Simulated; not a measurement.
Input for the program: FCI/6-31G on PH3 (SMILES P), a point of a bond scan (R = 3.831 Å).

Input:
```yaml
crystal:
  periodic: [false, false, false]
  atoms:
    - {symbol: P, position_ang: [-0.00103210, 0.00010287, 0.12823017]}
    - {symbol: H, position_ang: [-1.29671075, 2.93709845, -1.96201938]}
    - {symbol: H, position_ang: [1.19074613, -0.12373938, -0.63150938]}
    - {symbol: H, position_ang: [-0.69435148, -0.96568273, -0.64600679]}
basis:
  gaussian:
    orbitals: 6-31G
magnetization: {spin_polarized: false}
correlation: {method: fci, electrons: outside_noble_gas}
```

### Question
Predict the final total energy.

### Answer
-342.3750 hartree.
